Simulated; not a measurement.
`FCC1CC1` and `C1CC1` differ in one atom or group.

PBE0-D4/def2-TZVP geometries, multiplicity 1. Each molecule was computed in one conformer, which needn't be the lowest.

```json
{"property": "HOMO energy (ωB97M-V/def2-TZVPP) / eV", "`FCC1CC1`": "-10.77"}
{"property": "size of the dipole moment (ωB97M-V/def2-TZVPP) / D", "`FCC1CC1`": "1.91"}
{"property": "HOMO energy (B3LYP/def2-TZVPP) / eV", "`FCC1CC1`": "-8.25"}
{"property": "size of the dipole moment (B3LYP/def2-TZVPP) / D", "`FCC1CC1`": "1.92"}
{"property": "ideal-gas entropy at 298 K and 1 bar (rigid rotor, harmonic PBE0-D4/def2-TZVP) / J/(mol·K)", "`FCC1CC1`": "303"}
{"property": "HOMO energy (PBE0/def2-TZVPP) / eV", "`FCC1CC1`": "-8.46"}
```

Question: What does the change do to each property? (Estimate.)

Answer: The calculation gave: 
| property | `C1CC1` | shift |
| --- | --- | --- |
| HOMO energy (ωB97M-V/def2-TZVPP) / eV | -10.72 | 0.05 |
| size of the dipole moment (ωB97M-V/def2-TZVPP) / D | 0.00 | -1.91 |
| HOMO energy (B3LYP/def2-TZVPP) / eV | -8.15 | 0.10 |
| size of the dipole moment (B3LYP/def2-TZVPP) / D | 0.00 | -1.92 |
| ideal-gas entropy at 298 K and 1 bar (rigid rotor, harmonic PBE0-D4/def2-TZVP) / J/(mol·K) | 237 | -66 |
| HOMO energy (PBE0/def2-TZVPP) / eV | -8.39 | 0.07 |

With PBE0 the HOMO rises by 0.07 eV and the LUMO rises by 0.18 eV, so the gap widens by about 0.11 eV. PBE moves the HOMO by 0.04 eV and ωB97M-V by 0.05 eV. The zero-point energy changes by -56.4 kJ/mol with -9 modes.

B3LYP here is the variant with VWN-RPA as its local correlation; programs differ in this.

Positive LUMOs are unbound, so they and the gaps depend on the basis.

Wall-clock times of runs on species here (9 to 12 atoms): PBE0-D4/def2-TZVPP single point (2 runs), 2.3 to 2.6 s each; B97M-V/def2-TZVPP single point (2 runs), 8 to 8.5 s each; wB97M-V/def2-TZVPP single point (2 runs), 9 to 9.5 s each; PBE0-D4/def2-TZVP relaxation (2 runs), 9.5 to 20 s each; PBE0-D4/def2-TZVP vibrational analysis (2 runs), 75 s to 2.2 min each. They ran on 2 to 4 threads of Arm Neoverse V1 (where recorded). Some hosts were shared, and the program was a development build.
